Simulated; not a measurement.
`N#CCCO` and `COCCO` differ in one atom or group.

PBE0-D4/def2-TZVP geometries, multiplicity 1. Each molecule was computed in one conformer, which needn't be the lowest.

| property | `N#CCCO` |
| --- | --- |
| HOMO energy (PBE0/def2-TZVPP) / eV | -8.65 |
| LUMO energy (PBE0/def2-TZVPP) / eV | 0.34 |
| HOMO energy (ωB97M-V/def2-TZVPP) / eV | -11.05 |
| LUMO energy (PBE/def2-TZVPP) / eV | -0.55 |
| size of the dipole moment (PBE/def2-TZVPP) / D | 3.57 |
| LUMO energy (ωB97M-V/def2-TZVPP) / eV | 1.82 |

Give the same properties after the change, and the shifts. (Best estimate.)

Computed: 
```csv
property,`COCCO`,shift
HOMO energy (PBE0/def2-TZVPP) / eV,-7.74,0.91
LUMO energy (PBE0/def2-TZVPP) / eV,1.23,0.89
HOMO energy (ωB97M-V/def2-TZVPP) / eV,-10.17,0.88
LUMO energy (PBE/def2-TZVPP) / eV,0.37,0.92
size of the dipole moment (PBE/def2-TZVPP) / D,2.12,-1.45
LUMO energy (ωB97M-V/def2-TZVPP) / eV,2.71,0.89
```

Dipoles are sizes alone; their direction can turn.

Positive LUMOs are unbound, so they and the gaps depend on the basis.

Wall times of runs on species here (10 to 13 atoms): PBE0-D4/def2-TZVPP single point (2 runs), 1.7 to 4.1 s each; PBE0-D4/def2-TZVP vibrational analysis, 87 s. They ran on 2 threads of AMD EPYC 7R13 (where recorded). Some hosts were shared, so the times are rough. The program was a development build.
